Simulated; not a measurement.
Input file:

```yaml
crystal:
  periodic: [false, false, false]
  atoms:
    - {symbol: P, position_ang: [-0.001415, -0.042639, 0.001983]}
    - {symbol: H, position_ang: [-0.002248, 0.625484, -1.248888]}
    - {symbol: H, position_ang: [0.045716, 0.684794, 1.187935]}
basis:
  gaussian: {orbitals: cc-pVDZ}
total_charge: 1
magnetization: {spin_polarized: false, initial_magnetization: 2}
correlation: {method: sc_nevpt2, electrons: outside_noble_gas, active_space: {window: {electrons: 4, orbitals: 4}, states: [{multiplicity: 4, weights: [1, 1, 1, 1, 1, 1, 1, 1, 1, 1, 1, 1, 1, 1, 1, 1, 1, 1, 1, 1, 1, 1, 1, 1, 1, 1, 1, 1, 1, 1]}]}}
scf: {omitted_lower_state_checks: [cluster_reference]}
```

```sh
$ dft run in.yaml --threads 1 --pin off --events-out ev --progress --plain --max-ram 2393MiB
```

(1) One thing in this input was set wrong on purpose, beside settings that are merely unusual. What is the gravest fault, and what does the program do?

## Answers

(1) Impossible set of states or weights. How the run ends: stopped by an error.
```
these checks for a lower state are left out or cut short: cluster_reference
500 factors; integrals over basis functions are off by at most 1.7e-7 eV
mean field evaluation 1: about -9292.9094 eV, gradient 7.4e0 eV
mean field evaluation 2: about -9292.9106 eV, gradient 7.4e0 eV
mean field evaluation 4: about -9293.3967 eV, gradient 5.0e-1 eV
mean field evaluation 8: about -9293.4003 eV, gradient 3.2e-4 eV
mean field -9293.40034951 eV, -341.5261635516 hartree, gradient 2.2e-6 eV, S^2 2.000000; 0 other end points of the search recorded, 0 dependent functions left out
reference -9293.40034951 eV, -341.5261635516 hartree; 9, 7 occupied and 19, 21 virtual orbitals, 500 factors
Error: 4 electrons in 4 orbitals have no state of multiplicity 4
```

The calculation behind this (3 atoms in its input) lasted 1 s of wall time on one thread of Intel Xeon at 2.5 GHz. The host was shared with other jobs. The program was a development build.
